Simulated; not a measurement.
System: solid ammonia. Method: LDA (PAW).

Run with plane-wave cutoff 520 eV, 8×8×8 k mesh, Fermi–Dirac smearing 0.01 eV, scalar-relativistic PAW data made under PBE.

Properties against volume:

Shape and atoms are relaxed at each volume.

| V (Å³/atom) | P (GPa) | direct gap at Γ (eV) |
|---|---|---|
| 6.353 | 0.64 | 4.727 |
| 6.485 | 0.28 | 4.644 |
| 6.618 | -0.01 | 4.566 |
| 6.750 | -0.33 | 4.494 |
| 6.882 | -0.58 | 4.426 |

A straight line through the gaps at Γ against ln V gives a volume deformation potential dE_g(Γ)/d ln V of -3.8 eV: the gap at Γ widens under compression.

Note: the bulk modulus comes from volumes at which shape and atoms were relaxed.
